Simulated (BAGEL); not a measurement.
**One shape, several levels: singlet C2H4O**

We compute a comparison of 5 runs (HF/6-31G*, B3LYP/6-31G*, B3LYP/def2-TZVP, PBE0/def2-TZVP, RI-MP2/def2-TZVP) of singlet C2H4O. 

The results are computed with BAGEL 1.2.2.

3 further runs of the same task are left out: 1 that didn't finish, 2 set aside as unsound or not needed.

### 1 The system as given

C2H4O: 7 atoms, total charge 0, spin state singlet. SMILES of the parent species: `C[CH][O-]`. The coordinates come from a GFN2-xTB relaxation. That shape belongs to the parent species and isn't relaxed for this state.

Bond lengths: C1–C2 1.519 Å, C2–O3 1.311 Å, C1–H4 1.115 Å, C1–H5 1.100 Å, C1–H6 1.093 Å, C2–H7 1.124 Å. Angles: C1–C2–O3 121.0°, C1–C2–H7 111.8°, O3–C2–H7 117.8°, C2–C1–H4 114.7°, C2–C1–H5 110.8°, C2–C1–H6 109.8°, H4–C1–H5 106.3°, H4–C1–H6 106.6°, H5–C1–H6 108.4°.

### 2 The energy at HF/6-31G(d) (density fitting with qzvpp-jkfit, spherical functions) (run 1)

hf.json

```json
{ "bagel": [

{
  "title": "molecule",
  "basis": "6-31gs.json",
  "df_basis": "qzvpp-jkfit",
  "angstrom": "true",
  "geometry": [
    { "atom": "C", "xyz": [   -0.489130,    0.403130,   -0.073660 ] },
    { "atom": "C", "xyz": [    0.800230,   -0.385170,    0.075770 ] },
    { "atom": "O", "xyz": [    1.108100,   -0.966800,    1.209890 ] },
    { "atom": "H", "xyz": [   -1.398900,   -0.219570,   -0.239960 ] },
    { "atom": "H", "xyz": [   -0.427090,    1.093780,   -0.927220 ] },
    { "atom": "H", "xyz": [   -0.671930,    0.988150,    0.831200 ] },
    { "atom": "H", "xyz": [    1.078710,   -0.913510,   -0.876030 ] }
  ]
},
{
  "title": "hf"
},
{
  "title": "print",
  "file": "orbitals.molden",
  "orbitals": "true"
}

]}
```

The basis set 6-31G* is read from a file made from the Basis Set Exchange's data (not shown).

On the command line:

```
$ BAGEL_NUM_THREADS=1 BAGEL hf.json > hf.out
```

What it wrote:

```text
* using 1 threads per process

  ===============================================================
  ===============================================================

  *** Geometry ***

  { "atom" : "C", "xyz" : [     -0.924322,      0.761805,     -0.139197 ] },
  { "atom" : "C", "xyz" : [      1.512216,     -0.727866,      0.143185 ] },
  { "atom" : "O", "xyz" : [      2.094006,     -1.826987,      2.286361 ] },
  { "atom" : "H", "xyz" : [     -2.643538,     -0.414927,     -0.453459 ] },
  { "atom" : "H", "xyz" : [     -0.807083,      2.066945,     -1.752192 ] },
  { "atom" : "H", "xyz" : [     -1.269764,      1.867333,      1.570740 ] },
  { "atom" : "H", "xyz" : [      2.038466,     -1.726284,     -1.655457 ] },

  Number of auxiliary basis functions:      299

  Since a DF basis is specified, we compute 2- and 3-index integrals:
    o Being stored without compression. Storage requirement is 0.006 GB

  Number of basis functions:       50
  Number of electrons      :       24

    * METHOD: MOLECULE                             0.07

  *** RHF ***

  === Nuclear Repulsion ===
    67.2693618176

      * DIIS with orbital gradients will be used.

  === RHF iteration (6-31gs.json) ===
      0       -152.65411098          0.03259662           0.01
      1       -152.71492688          0.03094154           0.01
      2       -152.86954733          0.00322953           0.01
[... 14 lines of this table left out ...]
     17       -152.87317725          0.00000001           0.01
    * SCF iteration converged.

    * Permanent dipole moment:
           (    0.568838,    -0.572402,     1.084019) a.u.

    * METHOD: HF                                   0.23

    * METHOD: PRINT                                0.01

  ===============================================================
```

It took 0.42 s on 1 thread of Arm Neoverse V1, shared host.

### 3 The energy at B3LYP/6-31G(d) (density fitting with qzvpp-jkfit, spherical functions) (run 2)

job.json

```json
{ "bagel": [

{
  "title": "molecule",
  "basis": "6-31gs.json",
  "df_basis": "qzvpp-jkfit",
  "angstrom": true,
  "geometry": [
    { "atom": "C", "xyz": [   -0.489130,    0.403130,   -0.073660 ] },
    { "atom": "C", "xyz": [    0.800230,   -0.385170,    0.075770 ] },
    { "atom": "O", "xyz": [    1.108100,   -0.966800,    1.209890 ] },
    { "atom": "H", "xyz": [   -1.398900,   -0.219570,   -0.239960 ] },
    { "atom": "H", "xyz": [   -0.427090,    1.093780,   -0.927220 ] },
    { "atom": "H", "xyz": [   -0.671930,    0.988150,    0.831200 ] },
    { "atom": "H", "xyz": [    1.078710,   -0.913510,   -0.876030 ] }
  ]
},
{ "title": "ks", "xc_func": "b3lyp" },
{ "title": "print", "file": "orbitals.molden", "orbitals": true }

]}
```

The basis set 6-31G* is read from a file made from the Basis Set Exchange's data (not shown).

On the command line:

```
$ BAGEL_NUM_THREADS=1 BAGEL job.json > job.out
```

What it wrote:

```text
* using 1 threads per process

  ===============================================================
  ===============================================================

  *** Geometry ***

[... 20 lines left out ...]
    * Removing 11625 points whose weight is below 1.00e-10
[... 2 lines left out ...]
  === Nuclear Repulsion ===
    67.2693618176

       - DIIS with orbital gradients will be used.

  === KS iteration (b3lyp / 6-31gs.json) ===
      0       -129.87706318          0.16549888           0.14
      1       -112.72805809          0.21079124           0.14
      2       -122.44468855          0.24873250           0.14
[... 17 lines of this table left out ...]
     20       -153.79904022          0.00000000           0.14
    * SCF iteration converged.

    * Permanent dipole moment:
           (    0.528822,    -0.478424,     0.872325) a.u.

    * METHOD: KS                                   3.22

    * METHOD: PRINT                                0.01

  ===============================================================
```

It took 3.6 s on 1 thread of Arm Neoverse V1, shared host; peak memory 0.23 GiB.

Run 3 isn't shown in full; the table further down has it.

### 4 The energy at PBE0/def2-TZVP (density fitting with qzvpp-jkfit) (run 4)

input.json

```json
{ "bagel": [

{
  "title": "molecule",
  "basis": "def2-tzvp.json",
  "df_basis": "qzvpp-jkfit",
  "angstrom": true,
  "geometry": [
    { "atom": "C", "xyz": [   -0.489130,    0.403130,   -0.073660 ] },
    { "atom": "C", "xyz": [    0.800230,   -0.385170,    0.075770 ] },
    { "atom": "O", "xyz": [    1.108100,   -0.966800,    1.209890 ] },
    { "atom": "H", "xyz": [   -1.398900,   -0.219570,   -0.239960 ] },
    { "atom": "H", "xyz": [   -0.427090,    1.093780,   -0.927220 ] },
    { "atom": "H", "xyz": [   -0.671930,    0.988150,    0.831200 ] },
    { "atom": "H", "xyz": [    1.078710,   -0.913510,   -0.876030 ] }
  ]
},
{ "title": "ks", "xc_func": "pbe0" },
{ "title": "print", "file": "orbitals.molden", "orbitals": true }

]}
```

The basis set def2-TZVP is read from a file made from the Basis Set Exchange's data (not shown).

On the command line:

```
$ BAGEL_NUM_THREADS=1 BAGEL input.json > input.out
```

What it wrote:

```text
* using 1 threads per process

  ===============================================================
  ===============================================================

  *** Geometry ***

[... 20 lines left out ...]
    * Removing 11625 points whose weight is below 1.00e-10
[... 2 lines left out ...]
  === Nuclear Repulsion ===
    67.2693618176

       - DIIS with orbital gradients will be used.

  === KS iteration (pbe0 / def2-tzvp.json) ===
      0       -119.44236614          0.15374681           0.29
      1       -113.13624286          0.15498480           0.29
      2       -118.16609551          0.17971848           0.29
[... 17 lines of this table left out ...]
     20       -153.68108688          0.00000001           0.29
    * SCF iteration converged.

    * Permanent dipole moment:
           (    0.574609,    -0.513713,     0.950734) a.u.

    * METHOD: KS                                   6.70

    * METHOD: PRINT                                0.04

  ===============================================================
```

Run time: 7.2 s. Hardware: 1 thread of Arm Neoverse V1, shared host; peak memory 0.48 GiB.

### 5 A single-point energy at RI-MP2/def2-TZVP (density fitting with qzvpp-jkfit) (run 5)

mp2.json

```json
{ "bagel" : [

{
  "title" : "molecule",
  "basis" : "def2-tzvp.json",
  "df_basis" : "qzvpp-jkfit",
  "angstrom" : true,
  "geometry" : [
    { "atom" : "C", "xyz" : [      -0.489130,       0.403130,      -0.073660 ] },
    { "atom" : "C", "xyz" : [       0.800230,      -0.385170,       0.075770 ] },
    { "atom" : "O", "xyz" : [       1.108100,      -0.966800,       1.209890 ] },
    { "atom" : "H", "xyz" : [      -1.398900,      -0.219570,      -0.239960 ] },
    { "atom" : "H", "xyz" : [      -0.427090,       1.093780,      -0.927220 ] },
    { "atom" : "H", "xyz" : [      -0.671930,       0.988150,       0.831200 ] },
    { "atom" : "H", "xyz" : [       1.078710,      -0.913510,      -0.876030 ] }
  ]
},

{
  "title" : "hf"
},

{
  "title" : "mp2",
  "ncore" : 3
}

]}
```

The basis set def2-TZVP is read from a file made from the Basis Set Exchange's data (not shown).

On the command line:

```
$ BAGEL_NUM_THREADS=1 BAGEL mp2.json > mp2.out
```

What it wrote:

```text
* using 1 threads per process

  ===============================================================
  ===============================================================

  *** Geometry ***

[... 31 lines left out ...]
    * SCF iteration converged.
[... 1 line left out ...]
    * Permanent dipole moment:
[... 2 lines left out ...]
    * METHOD: HF                                   0.67

  *** RHF ***

  === Nuclear Repulsion ===
    67.2693618176

      * DIIS with orbital gradients will be used.

  === RHF iteration (def2-tzvp.json) ===
      0       -152.93700865          0.00000001           0.03
    * SCF iteration converged.

    * Permanent dipole moment:
           (    0.603074,    -0.596034,     1.127740) a.u.

  === DF-MP2 calculation ===

    * freezing 3 orbitals
    * 3-index integral transformation done
    * assembly done

      MP2 correlation energy:   -0.5696359429      0.03

      MP2 total energy:       -153.5066445929

    * METHOD: MP2                                  0.11

  ===============================================================
```

Wall time 1.1 s (1 thread of Arm Neoverse V1, shared host); peak memory 0.098 GiB.

### 6 All runs side by side

```
run                                                                 level  frozen core orbitals  energy (Eh)  dipole moment (D)  HOMO energy (eV)  LUMO energy (eV)  wall time
  1     HF/6-31G* (density fitting with qzvpp-jkfit, spherical functions)                     –  -152.873177               3.43            -11.73              2.70     0.42 s
  2  B3LYP/6-31G* (density fitting with qzvpp-jkfit, spherical functions)                     –  -153.799040               2.86             -6.99             -1.86      3.6 s
  3                    B3LYP/def2-TZVP (density fitting with qzvpp-jkfit)                     –  -153.868455               3.10             -7.38             -2.31      6.9 s
  4                     PBE0/def2-TZVP (density fitting with qzvpp-jkfit)                     –  -153.681087               3.11             -7.61             -2.01      7.2 s
  5                   RI-MP2/def2-TZVP (density fitting with qzvpp-jkfit)                     3  -153.506645                  –                 –                 –      1.1 s
```

### 7 Summary of results

| quantity | value |
| --- | --- |
| run 5: total energy | -153.50664 Eh |
| run 5: correlation energy (3 core orbitals frozen) | -569.6 mEh |

In words: Over runs 1, 2, 3, 4 the dipole moment (its size) runs from 2.86 D (B3LYP/6-31G*) to 3.43 D (HF/6-31G*). Over runs 1, 2, 3, 4 the HOMO–LUMO gap runs from 5.07 eV (B3LYP/def2-TZVP) to 14.43 eV (HF/6-31G*). The two ends differ in method and basis. Totals of different functionals can't be ranked against each other. All runs together took 19 s, the longest 7.2 s.
